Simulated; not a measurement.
The Li1–H2 bond of LiH is stretched (multiplicity 1).


Cores are frozen in the correlated methods.

Programs: an electronic-structure code.

Energies above the point at 1.591 Å (the B3LYP-D3(BJ) bond length), FCI/cc-pVTZ (kcal/mol): 2.79 at 1.432 Å; 1.21 at 1.750 Å; 56.35 at 6.363 Å.

Q: Take the last value as the depth D of a Morse curve D(1 − e^(−a(R − R₀)))², fit a and R₀ to the two near points, and test it at 2.147 and 2.784 Å.

A: 
With D = 56.4, both near points (counted from the curve's value at 1.591 Å) are met by a = 1.14 Å⁻¹ and R₀ = 1.609 Å, so k = 2Da² = 145 kcal/(mol Å²). The curve then gives 11.8 and 30.6 kcal/mol; the level itself gives 11.9 and 32.4, so Morse is off by -0.1 and -1.9.
